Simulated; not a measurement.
in.yaml

```yaml
crystal:
  periodic: [false, false, false]
  atoms:
    - {symbol: Ge, position_ang: [0.000000, 0.015989, 1.031008]}
    - {symbol: Si, position_ang: [0.000000, -0.160093, -1.230913]}
    - {symbol: N, position_ang: [0.000000, 0.147866, -2.857153]}
    - {symbol: H, position_ang: [0.000000, 1.253767, -0.299943]}
basis:
  gaussian: {orbitals: cc-pVDZ}
hamiltonian: {xc: {name: PBE0}}
```

```sh
$ dft run in.yaml --threads 1 --pin off --events-out ev --progress --plain --max-ram 2393MiB
```

Log:

```
693 factors; integrals over basis functions are off by at most 1.3e-3 eV
mean field evaluation 1: about -65865.9156 eV, gradient 7.8e1 eV
mean field evaluation 2: about -65637.2108 eV, gradient 1.9e2 eV
mean field evaluation 4: about -65880.3263 eV, gradient 3.2e1 eV
mean field evaluation 8: about -65884.3181 eV, gradient 3.3e-1 eV
mean field evaluation 16: about -65884.3744 eV, gradient 4.2e-4 eV
mean field -65884.37439995 eV, -2421.2061011654 hartree, gradient 1.3e-5 eV, S^2 0.000000; 1 other end points of the search recorded, 0 dependent functions left out
reference -65884.37442069 eV, -2421.2061019275 hartree; 27, 27 occupied and 37, 37 virtual orbitals, 693 factors
Total energy: -65884.37442069 eV, -2421.2061019275 hartree
```

Ran on 1 thread of Arm Neoverse V2, shared host: 1.9 s wall, 0.21 GiB peak host memory.
